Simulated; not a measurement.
Born–Oppenheimer molecular dynamics of CH₅B (7 atoms, charge 0, multiplicity 1). It starts from a relaxed structure.

The calculation used RKS PBE0/def2-SVPD.

* ensemble: NVT, Nosé–Hoover chain
* time step: 0.25 fs
* steps asked: 150
* set temperature: 500 K
* thermostat: time constant 20 fs, chain length 3
* seed: 60999

Frames 2.5 fs apart, positions in Å, forces in eV/Å.

Velocities at 2.5 fs (Å/ps):

```
B 0.17 -3.01 -3.10
C -2.66 -3.15 -1.45
H -5.90 21.96 7.48
H 15.80 23.96 1.89
H 13.31 -2.70 13.09
H 4.99 17.37 11.30
H 1.63 9.24 16.82
```

```xyz
7
Properties=species:S:1:pos:R:3:forces:R:3 time_fs=2.5 energy_less_start_eV=0.167 T=243
B -0.002 -0.024 0.012 1.05 0.21 1.55
C -0.021 -0.082 1.569 1.33 1.19 0.72
H -0.980 -0.312 2.044 0.07 -0.34 0.13
H 0.888 -0.556 2.044 -1.01 -0.06 -0.30
H 0.172 1.011 1.907 -0.33 -1.01 -0.73
H 1.043 -0.047 -0.559 0.29 -0.13 -0.33
H -0.983 0.197 -0.535 -1.40 0.16 -1.03
7
Properties=species:S:1:pos:R:3:forces:R:3 time_fs=5 energy_less_start_eV=0.200 T=195
B 0.001 -0.030 0.009 0.30 0.66 1.31
C -0.024 -0.086 1.567 0.91 1.10 0.59
H -0.991 -0.269 2.066 0.34 -0.49 0.01
H 0.896 -0.502 2.041 -0.77 -0.61 -0.06
H 0.195 0.977 1.915 -0.35 -0.33 -0.80
H 1.063 -0.008 -0.541 0.11 -0.21 -0.35
H -1.019 0.223 -0.524 -0.53 -0.12 -0.69
7
Properties=species:S:1:pos:R:3:forces:R:3 time_fs=7.5 energy_less_start_eV=0.244 T=133
B 0.006 -0.034 0.013 -0.81 1.05 0.30
C -0.023 -0.086 1.568 -0.41 -0.01 -0.27
H -0.982 -0.255 2.089 0.32 -0.50 -0.12
H 0.863 -0.485 2.035 0.30 -1.17 0.44
H 0.198 0.928 1.879 -0.05 1.38 -0.31
H 1.089 0.019 -0.544 -0.37 -0.25 -0.14
H -1.084 0.243 -0.553 1.01 -0.50 0.10
7
Properties=species:S:1:pos:R:3:forces:R:3 time_fs=10 energy_less_start_eV=0.172 T=254
B 0.007 -0.031 0.018 -0.94 0.94 -0.28
C -0.024 -0.085 1.568 0.10 -0.20 -0.12
H -0.957 -0.269 2.106 -0.14 -0.35 -0.08
H 0.840 -0.532 2.051 0.21 -0.71 0.19
H 0.197 0.950 1.821 0.02 1.07 -0.15
H 1.095 0.031 -0.555 -0.57 -0.24 0.05
H -1.096 0.234 -0.579 1.32 -0.51 0.38
7
Properties=species:S:1:pos:R:3:forces:R:3 time_fs=12.5 energy_less_start_eV=0.068 T=445
B 0.003 -0.023 0.023 -0.25 0.40 -0.03
C -0.023 -0.085 1.568 1.24 0.43 0.67
H -0.937 -0.305 2.118 -0.39 -0.02 -0.13
H 0.826 -0.621 2.078 -0.50 0.44 -0.48
H 0.196 1.029 1.751 -0.18 -0.90 -0.10
H 1.069 0.029 -0.564 -0.23 -0.17 0.05
H -1.034 0.196 -0.586 0.30 -0.18 0.02
7
Properties=species:S:1:pos:R:3:forces:R:3 time_fs=15 energy_less_start_eV=0.192 T=287
B -0.003 -0.013 0.028 0.86 -0.33 0.83
C -0.017 -0.083 1.570 0.57 0.25 0.63
H -0.938 -0.343 2.122 -0.11 0.40 -0.40
H 0.787 -0.690 2.079 -0.22 0.94 -0.55
H 0.185 1.065 1.673 -0.12 -1.43 0.32
H 1.029 0.017 -0.571 0.41 -0.06 -0.07
H -0.956 0.146 -0.595 -1.41 0.24 -0.76
7
Properties=species:S:1:pos:R:3:forces:R:3 time_fs=17.5 energy_less_start_eV=0.226 T=259
B -0.004 -0.004 0.038 0.38 -0.76 0.20
C -0.008 -0.080 1.576 -1.13 -0.49 -0.32
H -0.946 -0.360 2.102 0.04 0.60 -0.45
H 0.736 -0.711 2.051 0.93 0.43 0.08
H 0.168 1.025 1.613 0.22 -0.11 0.83
H 1.010 0.001 -0.582 0.63 0.06 -0.03
H -0.947 0.106 -0.643 -1.07 0.28 -0.31
7
Properties=species:S:1:pos:R:3:forces:R:3 time_fs=20 energy_less_start_eV=0.292 T=185
B -0.004 0.002 0.048 -0.54 -0.93 -1.52
C -0.004 -0.080 1.580 -1.61 -1.39 -1.08
H -0.955 -0.343 2.056 -0.25 0.39 -0.05
H 0.736 -0.706 2.025 1.28 0.01 0.45
H 0.163 0.978 1.597 0.52 1.57 1.03
H 1.026 -0.013 -0.594 0.14 0.15 0.28
H -0.999 0.080 -0.710 0.45 0.20 0.89
7
Properties=species:S:1:pos:R:3:forces:R:3 time_fs=22.5 energy_less_start_eV=0.224 T=322
B -0.006 0.002 0.051 -0.43 -0.80 -2.13
C -0.007 -0.085 1.580 0.08 -0.28 -0.73
H -0.979 -0.301 2.004 -0.39 -0.01 0.45
H 0.805 -0.694 2.020 -0.13 0.54 0.00
H 0.187 1.006 1.642 0.22 0.20 0.71
H 1.051 -0.020 -0.590 -0.34 0.17 0.45
H -1.032 0.065 -0.731 0.99 0.17 1.25
7
Properties=species:S:1:pos:R:3:forces:R:3 time_fs=25 energy_less_start_eV=0.183 T=436
B -0.011 -0.002 0.043 0.32 -0.51 -1.15
C -0.011 -0.093 1.576 0.72 1.41 0.01
H -1.023 -0.256 1.974 0.37 -0.25 0.51
H 0.873 -0.652 2.016 -1.18 0.52 -0.20
H 0.225 1.049 1.732 -0.28 -1.46 0.03
H 1.060 -0.016 -0.560 -0.30 0.12 0.21
H -1.012 0.060 -0.682 0.34 0.16 0.59
7
Properties=species:S:1:pos:R:3:forces:R:3 time_fs=27.5 energy_less_start_eV=0.227 T=421
B -0.014 -0.009 0.029 1.52 -0.28 0.95
C -0.012 -0.093 1.571 -0.24 2.06 0.07
H -1.048 -0.223 1.972 0.99 -0.44 0.38
H 0.882 -0.579 2.003 -0.68 -0.42 0.21
H 0.251 1.015 1.830 -0.45 -1.16 -0.46
H 1.053 -0.005 -0.516 0.19 0.05 -0.31
H -0.975 0.065 -0.597 -1.34 0.19 -0.83
7
Properties=species:S:1:pos:R:3:forces:R:3 time_fs=30 energy_less_start_eV=0.270 T=394
B -0.009 -0.018 0.017 0.92 0.07 1.54
C -0.014 -0.085 1.567 -1.06 0.91 -0.64
H -1.020 -0.215 1.994 0.43 -0.63 0.39
H 0.854 -0.529 2.003 0.45 -1.43 0.64
H 0.252 0.918 1.909 -0.10 1.03 -0.30
H 1.057 0.010 -0.489 0.48 -0.03 -0.68
H -1.007 0.081 -0.550 -1.12 0.08 -0.95
```

Of the whole run (38 fs, mean temperature of the second half 375 K): The conserved energy stayed within 0.12 meV per atom of its start (net change 0.097 meV per atom), so the integration is sound. The mean temperature of the second half is 25 % below the set value. A run of 0.037 ps of so small a system gives no equilibrium averages.

Run time: 3.4 min on 1 thread of Arm Neoverse V1, on a shared host, peak memory 0.13 GiB.
